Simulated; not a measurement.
# H15N4O+: geometry at several levels, part 3 of 3

The task, for H15N4O+: geometry at several levels. Charge +1.

Gaussian bases. Earlier steps stand in the parts before.

**5. Relaxation, LDA/def2-SVP**

The input, input.yaml:

```yaml
crystal:
  periodic: [false, false, false]
  atoms:
    - { symbol: "N", position_ang: [-2.17790587, -0.57977722, -1.79325344] }
    - { symbol: "N", position_ang: [2.44281131, -1.17316685, -1.03729812] }
    - { symbol: "N", position_ang: [-0.53353535, -1.12615249, 2.60639147] }
    - { symbol: O, position_ang: [0.19099301, 2.80499709, 0.15192099] }
    - { symbol: "N", position_ang: [0.00370485, -0.03966072, -0.00555964] }
    - { symbol: H, position_ang: [-2.81792703, 0.22410733, -1.87238923] }
    - { symbol: H, position_ang: [-1.88187108, -0.78307677, -2.75911709] }
    - { symbol: H, position_ang: [-2.77468868, -1.37458439, -1.52141193] }
    - { symbol: H, position_ang: [2.65401538, -0.89016092, -2.00543464] }
    - { symbol: H, position_ang: [3.27814894, -0.91260666, -0.49293427] }
    - { symbol: H, position_ang: [2.44276528, -2.20357828, -1.05263984] }
    - { symbol: H, position_ang: [-0.64732854, -2.15025706, 2.61907115] }
    - { symbol: H, position_ang: [0.21671477, -0.93034995, 3.28515806] }
    - { symbol: H, position_ang: [-1.39158703, -0.75484286, 3.03971165] }
    - { symbol: H, position_ang: [0.90004539, 3.3658214, -0.21155947] }
    - { symbol: H, position_ang: [-0.25013948, 3.38022439, 0.80305292] }
    - { symbol: H, position_ang: [0.90922749, -0.45803462, -0.39043668] }
    - { symbol: H, position_ang: [-0.19981209, -0.4480228, 0.9614052] }
    - { symbol: H, position_ang: [0.10683015, 0.99869073, 0.07533497] }
    - { symbol: H, position_ang: [-0.80751142, -0.25252935, -0.67079206] }
total_charge: 1
basis:
  gaussian: { orbitals: def2-SVP }
hamiltonian:
  xc: lda
relax:
  f_tol: 0.004
  max_steps: 150
```

The run is started by

```sh
dft run input.yaml --threads 4 --pin off --max-ram 10240MiB --backend cpu --events-out ev --progress --plain --runs-dir out
```

Output, shortened:

```text
Warning: RAYON_NUM_THREADS=4 ignored (pool sized by the plan → 4); use --threads N
[...]
Functional definition: SPW92
[...]
1701 factors; their error is unknown
[...]
mean field -8174.49766225 eV, -300.4072482142 hartree, gradient 7.0e-5 eV, S^2 0.000000; 0 other end points of the search recorded, 0 dependent functions left out
[...]
reference -8174.49771540 eV, -300.4072501673 hartree; 25, 25 occupied and 120, 120 virtual orbitals, 1701 factors
[...]
Atom 15 at    -0.202243     3.272178     0.836862 Å, force     0.001150    -0.000040    -0.001736 eV/Å
Atom 16 at     0.933810    -0.467413    -0.379077 Å, force     0.001289    -0.000810    -0.000504 eV/Å
Atom 17 at    -0.187634    -0.470158     0.985530 Å, force     0.000279     0.000716    -0.001648 eV/Å
Atom 18 at     0.109647     0.998378     0.090125 Å, force    -0.000289    -0.000380    -0.000021 eV/Å
Atom 19 at    -0.802905    -0.261232    -0.661607 Å, force     0.000694     0.000414     0.000678 eV/Å
Dipole moment:     0.066745    -0.033604     0.049792 e Å
```

It took 56 s on 4 threads of Intel Xeon at 2.50GHz (Skylake/Cascade Lake), shared host; peak memory 0.2 GiB.

The steps of the relaxation:

```csv
step,energy from step 1 (eV),largest force component (eV/Å)
1,0.0000,0.3761
2,-0.0379,0.2075
3,-0.0423,0.0772
4,-0.0429,0.0176
5,-0.0430,0.0027
6,-0.0431,0.0586
7,-0.0433,0.0188
8,-0.0434,0.0101
9,-0.0433,0.0902
10,-0.0435,0.0123
11,-0.0435,0.0476
12,-0.0436,0.0140
13,-0.0436,0.0360
14,-0.0436,0.0094
15,-0.0437,0.0149
16,-0.0437,0.0125
17,-0.0437,0.0066
18,-0.0437,0.0357
19,-0.0437,0.0090
20,-0.0437,0.0323
21,-0.0437,0.0057
22,-0.0438,0.0046
23,-0.0437,0.0483
24,-0.0438,0.0021
25,-0.0436,0.0652
26,-0.0438,0.0038
27,-0.0438,0.0301
28,-0.0438,0.0031
```

Step 1 is the start. Steps 9, 11, 13, 18, 23, 25, 27 were tried and not accepted.

Before: Bond lengths (14 of 15 bonds, heavy atoms first): N1–H6 1.031 Å, N1–H7 1.030 Å, N1–H8 1.030 Å, N2–H9 1.031 Å, N2–H10 1.031 Å, N2–H11 1.031 Å, N3–H12 1.030 Å, N3–H13 1.031 Å, N3–H14 1.030 Å, O4–H15 0.974 Å, O4–H16 0.974 Å, N5–H17 1.069 Å, N5–H18 1.069 Å, N5–H19 1.047 Å. Angles (14 of 16 angles, heavy atoms first): H6–N1–H7 105.1°, H6–N1–H8 105.2°, H7–N1–H8 105.2°, H9–N2–H10 105.1°, H9–N2–H11 105.1°, H10–N2–H11 105.1°, H12–N3–H13 105.1°, H12–N3–H14 105.1°, H13–N3–H14 105.1°, H15–O4–H16 103.8°, H17–N5–H18 109.7°, H17–N5–H19 109.4°, H17–N5–H20 109.9°, H18–N5–H19 109.1°.

After: Bond lengths (14 of 15 bonds, heavy atoms first): N1–H6 1.032 Å, N1–H7 1.031 Å, N1–H8 1.031 Å, N2–H9 1.031 Å, N2–H10 1.031 Å, N2–H11 1.031 Å, N3–H12 1.031 Å, N3–H13 1.031 Å, N3–H14 1.031 Å, O4–H15 0.976 Å, O4–H16 0.976 Å, N5–H17 1.080 Å, N5–H18 1.080 Å, N5–H19 1.056 Å. Angles (14 of 16 angles, heavy atoms first): H6–N1–H7 106.1°, H6–N1–H8 106.1°, H7–N1–H8 106.1°, H9–N2–H10 106.0°, H9–N2–H11 106.0°, H10–N2–H11 106.0°, H12–N3–H13 106.0°, H12–N3–H14 106.0°, H13–N3–H14 106.0°, H15–O4–H16 105.0°, H17–N5–H18 109.7°, H17–N5–H19 109.6°, H17–N5–H20 110.1°, H18–N5–H19 109.6°.

**6. Relaxation, PBE-D4/def2-SVP**

input.yaml, as its differences from that of step 5:

```diff
@@ -27,3 +27,4 @@
 hamiltonian:
-  xc: lda
+  xc: pbe
+  dispersion: d4
 relax:
```

The run is started by

```sh
dft run input.yaml --threads 4 --pin off --max-ram 10240MiB --backend cpu --events-out ev --progress --plain --runs-dir out
```

Output:

```text
Warning: RAYON_NUM_THREADS=4 ignored (pool sized by the plan → 4); use --threads N
[... 2 set-up lines as earlier in the session ...]
Functional definition: PBE
  parameter kappa = 0.804
  parameter beta = 0.06672455060314922
  exchange = pbe_x(kappa = kappa, mu = beta*pi^2/3)
  correlation = pbe_c(beta = beta)
1701 factors; their error is unknown
mean field evaluation 1: about -8195.3445 eV, gradient 1.4e2 eV
mean field evaluation 2: about -8130.8005 eV, gradient 2.1e2 eV
mean field evaluation 4: about -8231.1816 eV, gradient 1.6e1 eV
mean field evaluation 8: about -8231.6868 eV, gradient 2.0e-1 eV
mean field evaluation 16: about -8231.6130 eV, gradient 3.3e-4 eV
mean field -8231.61298879 eV, -302.5061977504 hartree, gradient 4.3e-5 eV, S^2 0.000000; 0 other end points of the search recorded, 0 dependent functions left out
the calculation of the forces begins
reference -8231.61304521 eV, -302.5061998236 hartree; 25, 25 occupied and 120, 120 virtual orbitals, 1701 factors
relax step   1: F+E_penalty+E_count = -8231.79244409 eV  Δ(F+E_penalty+E_count) = +0.000e0 eV  max|allowed force component| = 1.365e-2 eV/Å  Δτ_max = 0.0000 Å  (27 SCF iters, accepted)
these checks for a lower state are left out or cut short: starts, cluster_reference, orbital_swaps, neighbouring_geometries, increment
1701 factors; their error is unknown
mean field -8231.61312305 eV, -302.5062026844 hartree, gradient 8.1e-6 eV, S^2 0.000000; 0 other end points of the search recorded, 0 dependent functions left out
the calculation of the forces begins
reference -8231.61317948 eV, -302.5062047583 hartree; 25, 25 occupied and 120, 120 virtual orbitals, 1701 factors
relax step   2: F+E_penalty+E_count = -8231.79262519 eV  Δ(F+E_penalty+E_count) = -1.811e-4 eV  max|allowed force component| = 8.212e-3 eV/Å  Δτ_max = 0.0236 Å  (29 SCF iters, accepted)
these checks for a lower state are left out or cut short: starts, cluster_reference, orbital_swaps, neighbouring_geometries, increment
1701 factors; their error is unknown
mean field evaluation 32: about -8231.6132 eV, gradient 1.1e-5 eV
mean field -8231.61318495 eV, -302.5062049591 hartree, gradient 1.1e-5 eV, S^2 0.000000; 0 other end points of the search recorded, 0 dependent functions left out
the calculation of the forces begins
reference -8231.61324145 eV, -302.5062070354 hartree; 25, 25 occupied and 120, 120 virtual orbitals, 1701 factors
relax step   3: F+E_penalty+E_count = -8231.79281199 eV  Δ(F+E_penalty+E_count) = -1.868e-4 eV  max|allowed force component| = 8.766e-2 eV/Å  Δτ_max = 0.0885 Å  (28 SCF iters, accepted)
[... from here on, the SCF cycles and remarks between the steps are left out ...]
relax step   4: F+E_penalty+E_count = -8231.79309618 eV  Δ(F+E_penalty+E_count) = -2.842e-4 eV  max|allowed force component| = 4.623e-2 eV/Å  Δτ_max = 0.0118 Å  (29 SCF iters, accepted)
relax step   5: F+E_penalty+E_count = -8231.79328554 eV  Δ(F+E_penalty+E_count) = -1.894e-4 eV  max|allowed force component| = 1.764e-3 eV/Å  Δτ_max = 0.0162 Å  (29 SCF iters, accepted)
relax step   6: F+E_penalty+E_count = -8231.79346233 eV  Δ(F+E_penalty+E_count) = -1.768e-4 eV  max|allowed force component| = 2.136e-2 eV/Å  Δτ_max = 0.0505 Å  (28 SCF iters, accepted)
relax step   7: F+E_penalty+E_count = -8231.79345841 eV  Δ(F+E_penalty+E_count) = +3.917e-6 eV  max|allowed force component| = 8.506e-2 eV/Å  Δτ_max = 0.0755 Å  (28 SCF iters, rejected (line search))
relax step   8: F+E_penalty+E_count = -8231.79356725 eV  Δ(F+E_penalty+E_count) = -1.049e-4 eV  max|allowed force component| = 1.805e-2 eV/Å  Δτ_max = 0.0367 Å  (28 SCF iters, accepted)
relax step   9: F+E_penalty+E_count = -8231.79356710 eV  Δ(F+E_penalty+E_count) = +1.525e-7 eV  max|allowed force component| = 5.971e-2 eV/Å  Δτ_max = 0.0671 Å  (28 SCF iters, rejected (line search))
relax step  10: F+E_penalty+E_count = -8231.79364843 eV  Δ(F+E_penalty+E_count) = -8.118e-5 eV  max|allowed force component| = 1.446e-2 eV/Å  Δτ_max = 0.0327 Å  (28 SCF iters, accepted)
relax step  11: F+E_penalty+E_count = -8231.79366547 eV  Δ(F+E_penalty+E_count) = -1.704e-5 eV  max|allowed force component| = 3.240e-2 eV/Å  Δτ_max = 0.0487 Å  (28 SCF iters, accepted)
relax step  12: F+E_penalty+E_count = -8231.79372425 eV  Δ(F+E_penalty+E_count) = -5.878e-5 eV  max|allowed force component| = 1.973e-2 eV/Å  Δτ_max = 0.0067 Å  (22 SCF iters, accepted)
relax step  13: F+E_penalty+E_count = -8231.79374714 eV  Δ(F+E_penalty+E_count) = -2.289e-5 eV  max|allowed force component| = 9.188e-3 eV/Å  Δτ_max = 0.0075 Å  (21 SCF iters, accepted)
relax step  14: F+E_penalty+E_count = -8231.79377624 eV  Δ(F+E_penalty+E_count) = -2.911e-5 eV  max|allowed force component| = 4.680e-3 eV/Å  Δτ_max = 0.0125 Å  (29 SCF iters, accepted)
relax step  15: F+E_penalty+E_count = -8231.79370964 eV  Δ(F+E_penalty+E_count) = +6.660e-5 eV  max|allowed force component| = 5.025e-2 eV/Å  Δτ_max = 0.0491 Å  (28 SCF iters, rejected (line search))
relax step  16: F+E_penalty+E_count = -8231.79380744 eV  Δ(F+E_penalty+E_count) = -3.119e-5 eV  max|allowed force component| = 1.061e-2 eV/Å  Δτ_max = 0.0240 Å  (28 SCF iters, accepted)
relax step  17: F+E_penalty+E_count = -8231.79381730 eV  Δ(F+E_penalty+E_count) = -9.863e-6 eV  max|allowed force component| = 1.622e-2 eV/Å  Δτ_max = 0.0143 Å  (29 SCF iters, accepted)
relax step  18: F+E_penalty+E_count = -8231.79383082 eV  Δ(F+E_penalty+E_count) = -1.352e-5 eV  max|allowed force component| = 1.378e-2 eV/Å  Δτ_max = 0.0084 Å  (21 SCF iters, accepted)
relax step  19: F+E_penalty+E_count = -8231.79385912 eV  Δ(F+E_penalty+E_count) = -2.830e-5 eV  max|allowed force component| = 1.429e-2 eV/Å  Δτ_max = 0.0296 Å  (28 SCF iters, accepted)
relax step  20: F+E_penalty+E_count = -8231.79384919 eV  Δ(F+E_penalty+E_count) = +9.932e-6 eV  max|allowed force component| = 3.137e-2 eV/Å  Δτ_max = 0.0285 Å  (28 SCF iters, rejected (line search))
relax step  21: F+E_penalty+E_count = -8231.79387946 eV  Δ(F+E_penalty+E_count) = -2.033e-5 eV  max|allowed force component| = 1.297e-2 eV/Å  Δτ_max = 0.0141 Å  (28 SCF iters, accepted)
relax step  22: F+E_penalty+E_count = -8231.79389673 eV  Δ(F+E_penalty+E_count) = -1.728e-5 eV  max|allowed force component| = 1.569e-2 eV/Å  Δτ_max = 0.0189 Å  (28 SCF iters, accepted)
relax step  23: F+E_penalty+E_count = -8231.79387473 eV  Δ(F+E_penalty+E_count) = +2.200e-5 eV  max|allowed force component| = 3.327e-2 eV/Å  Δτ_max = 0.0286 Å  (28 SCF iters, rejected (line search))
relax step  24: F+E_penalty+E_count = -8231.79392163 eV  Δ(F+E_penalty+E_count) = -2.490e-5 eV  max|allowed force component| = 2.848e-3 eV/Å  Δτ_max = 0.0139 Å  (29 SCF iters, accepted)
relax step  25: F+E_penalty+E_count = -8231.79393987 eV  Δ(F+E_penalty+E_count) = -1.824e-5 eV  max|allowed force component| = 4.698e-3 eV/Å  Δτ_max = 0.0225 Å  (28 SCF iters, accepted)
relax step  26: F+E_penalty+E_count = -8231.79391693 eV  Δ(F+E_penalty+E_count) = +2.294e-5 eV  max|allowed force component| = 3.224e-2 eV/Å  Δτ_max = 0.0350 Å  (28 SCF iters, rejected (line search))
relax step  27: F+E_penalty+E_count = -8231.79395318 eV  Δ(F+E_penalty+E_count) = -1.331e-5 eV  max|allowed force component| = 2.212e-3 eV/Å  Δτ_max = 0.0132 Å  (29 SCF iters, accepted)
relax step  28: F+E_penalty+E_count = -8231.79392987 eV  Δ(F+E_penalty+E_count) = +2.331e-5 eV  max|allowed force component| = 3.740e-2 eV/Å  Δτ_max = 0.0438 Å  (28 SCF iters, rejected (line search))
relax step  29: F+E_penalty+E_count = -8231.79396002 eV  Δ(F+E_penalty+E_count) = -6.841e-6 eV  max|allowed force component| = 1.496e-2 eV/Å  Δτ_max = 0.0204 Å  (28 SCF iters, accepted)
relax step  30: F+E_penalty+E_count = -8231.79396861 eV  Δ(F+E_penalty+E_count) = -8.588e-6 eV  max|allowed force component| = 1.239e-2 eV/Å  Δτ_max = 0.0272 Å  (28 SCF iters, accepted)
relax step  31: F+E_penalty+E_count = -8231.79397421 eV  Δ(F+E_penalty+E_count) = -5.599e-6 eV  max|allowed force component| = 4.162e-3 eV/Å  Δτ_max = 0.0064 Å  (21 SCF iters, accepted)
these checks for a lower state are left out or cut short: starts, cluster_reference, orbital_swaps, neighbouring_geometries, increment
1701 factors; their error is unknown
mean field -8231.61401960 eV, -302.5062356319 hartree, gradient 1.2e-5 eV, S^2 0.000000; 0 other end points of the search recorded, 0 dependent functions left out
the calculation of the forces begins
reference -8231.61407645 eV, -302.5062377212 hartree; 25, 25 occupied and 120, 120 virtual orbitals, 1701 factors
relax step  32: F+E_penalty+E_count = -8231.79397617 eV  Δ(F+E_penalty+E_count) = -1.963e-6 eV  max|allowed force component| = 2.369e-3 eV/Å  Δτ_max = 0.0037 Å  (21 SCF iters, accepted)
1701 factors; their error is unknown
mean field -8231.61401960 eV, -302.5062356319 hartree, gradient 1.4e-5 eV, S^2 0.000000; 1 other end points of the search recorded, 0 dependent functions left out
the calculation of the forces begins
reference -8231.61407645 eV, -302.5062377212 hartree; 25, 25 occupied and 120, 120 virtual orbitals, 1701 factors
Total energy: -8231.79403302 eV, -302.5128510031 hartree
Atom 0 at    -2.162028    -0.510410    -1.773209 Å, force    -0.001120    -0.000646    -0.002015 eV/Å
Atom 1 at     2.466264    -1.171740    -1.023993 Å, force     0.000171     0.000197    -0.000179 eV/Å
Atom 2 at    -0.519200    -1.184435     2.613818 Å, force     0.000102    -0.000272    -0.000118 eV/Å
Atom 3 at     0.069452     2.797164     0.069363 Å, force    -0.000047    -0.000542    -0.000108 eV/Å
Atom 4 at     0.026293    -0.052359     0.021362 Å, force    -0.000465     0.000270    -0.000264 eV/Å
Atom 5 at    -2.575369     0.388849    -2.060954 Å, force     0.000766    -0.001660     0.000270 eV/Å
Atom 6 at    -1.913878    -0.987460    -2.652247 Å, force    -0.000970     0.001217     0.002369 eV/Å
Atom 7 at    -2.944506    -1.055005    -1.382123 Å, force     0.001325     0.000993    -0.000777 eV/Å
Atom 8 at     2.690881    -0.857977    -1.979611 Å, force    -0.000000    -0.000023     0.000106 eV/Å
Atom 9 at     3.298941    -0.939710    -0.462794 Å, force    -0.000070    -0.000002    -0.000013 eV/Å
Atom 10 at     2.455561    -2.200983    -1.075370 Å, force    -0.000003    -0.000178    -0.000020 eV/Å
Atom 11 at    -0.576496    -2.213410     2.607723 Å, force     0.000011     0.000134     0.000036 eV/Å
Atom 12 at     0.196992    -0.959743     3.320014 Å, force     0.000024     0.000032    -0.000005 eV/Å
Atom 13 at    -1.409858    -0.868798     3.025155 Å, force    -0.000083     0.000048    -0.000002 eV/Å
Atom 14 at     0.716058     3.361605    -0.393147 Å, force     0.000085     0.000275    -0.000018 eV/Å
Atom 15 at    -0.244013     3.356822     0.803613 Å, force    -0.000017     0.000297     0.000243 eV/Å
Atom 16 at     0.932417    -0.465131    -0.368202 Å, force     0.000271    -0.000202     0.000085 eV/Å
Atom 17 at    -0.177314    -0.469990     0.984357 Å, force     0.000031     0.000356    -0.000011 eV/Å
Atom 18 at     0.119148     0.987651     0.101367 Å, force    -0.000008    -0.000325     0.000146 eV/Å
Atom 19 at    -0.786395    -0.257900    -0.645902 Å, force    -0.000001     0.000030     0.000275 eV/Å
Dipole moment:     0.081657    -0.057309     0.065351 e Å
```

Run time: 90 s. Hardware: 4 threads of Intel Xeon at 2.50GHz (Skylake/Cascade Lake), shared host; peak memory 0.2 GiB.

Relaxation path:

| step | E - E(step 1) (eV) | largest force component (eV/Å) |
| --- | --- | --- |
| 1 | 0.0000 | 0.0137 |
| 2 | -0.0002 | 0.0082 |
| 3 | -0.0004 | 0.0877 |
| 4 | -0.0007 | 0.0462 |
| 5 | -0.0008 | 0.0018 |
| 6 | -0.0010 | 0.0214 |
| 7 | -0.0010 | 0.0851 |
| 8 | -0.0011 | 0.0181 |
| 9 | -0.0011 | 0.0597 |
| 10 | -0.0012 | 0.0145 |
| 11 | -0.0012 | 0.0324 |
| 12 | -0.0013 | 0.0197 |
| 13 | -0.0013 | 0.0092 |
| 14 | -0.0013 | 0.0047 |
| 15 | -0.0013 | 0.0503 |
| 16 | -0.0014 | 0.0106 |
| 17 | -0.0014 | 0.0162 |
| 18 | -0.0014 | 0.0138 |
| 19 | -0.0014 | 0.0143 |
| 20 | -0.0014 | 0.0314 |
| 21 | -0.0014 | 0.0130 |
| 22 | -0.0015 | 0.0157 |
| 23 | -0.0014 | 0.0333 |
| 24 | -0.0015 | 0.0028 |
| 25 | -0.0015 | 0.0047 |
| 26 | -0.0015 | 0.0322 |
| 27 | -0.0015 | 0.0022 |
| 28 | -0.0015 | 0.0374 |
| 29 | -0.0015 | 0.0150 |
| 30 | -0.0015 | 0.0124 |
| 31 | -0.0015 | 0.0042 |
| 32 | -0.0015 | 0.0024 |

Step 1 is the start. Steps 7, 9, 15, 20, 23, 26, 28 were tried and not accepted.

Before: Bond lengths (14 of 15 bonds, heavy atoms first): N1–H6 1.031 Å, N1–H7 1.030 Å, N1–H8 1.030 Å, N2–H9 1.031 Å, N2–H10 1.031 Å, N2–H11 1.031 Å, N3–H12 1.030 Å, N3–H13 1.031 Å, N3–H14 1.030 Å, O4–H15 0.974 Å, O4–H16 0.974 Å, N5–H17 1.069 Å, N5–H18 1.069 Å, N5–H19 1.047 Å. Angles (14 of 16 angles, heavy atoms first): H6–N1–H7 105.1°, H6–N1–H8 105.2°, H7–N1–H8 105.2°, H9–N2–H10 105.1°, H9–N2–H11 105.1°, H10–N2–H11 105.1°, H12–N3–H13 105.1°, H12–N3–H14 105.1°, H13–N3–H14 105.1°, H15–O4–H16 103.8°, H17–N5–H18 109.7°, H17–N5–H19 109.4°, H17–N5–H20 109.9°, H18–N5–H19 109.1°.

After: Bond lengths (14 of 15 bonds, heavy atoms first): N1–H6 1.031 Å, N1–H7 1.030 Å, N1–H8 1.030 Å, N2–H9 1.031 Å, N2–H10 1.031 Å, N2–H11 1.031 Å, N3–H12 1.031 Å, N3–H13 1.031 Å, N3–H14 1.031 Å, O4–H15 0.975 Å, O4–H16 0.975 Å, N5–H17 1.069 Å, N5–H18 1.069 Å, N5–H19 1.047 Å. Angles (14 of 16 angles, heavy atoms first): H6–N1–H7 105.2°, H6–N1–H8 105.2°, H7–N1–H8 105.2°, H9–N2–H10 105.1°, H9–N2–H11 105.1°, H10–N2–H11 105.1°, H12–N3–H13 105.1°, H12–N3–H14 105.1°, H13–N3–H14 105.1°, H15–O4–H16 103.8°, H17–N5–H18 109.8°, H17–N5–H19 109.6°, H17–N5–H20 110.0°, H18–N5–H19 109.6°.

**7. The levels compared**

```csv
level,N1–H6 (Å),N1–H7 (Å),rotational constants (MHz),CPU time
HF/STO-3G,1.0312,1.0311,"1422.7, 1416, 1384.9",72 s
HF/6-31G*,1.0047,1.0047,"1161.5, 1148.9, 1142.9",2.8 min
LDA/def2-SVP,1.0316,1.0313,"1349.7, 1294.2, 1242.6",3.1 min
PBE-D4/def2-SVP,1.0307,1.0305,"1306.4, 1236.9, 1177.3",5.2 min
```

Constants are for the commonest isotopes at the equilibrium geometry; times are CPU times of the relaxations.

**8. Summary of results**

What follows sums up all 3 parts.

| quantity | value |
| --- | --- |
| N1–H6 at PBE-D4/def2-SVP | 1.031 Å |
| N1–H7 at PBE-D4/def2-SVP | 1.030 Å |

The N1–H6 distance spreads over 0.027 Å, from HF/6-31G* (shortest) to LDA/def2-SVP.
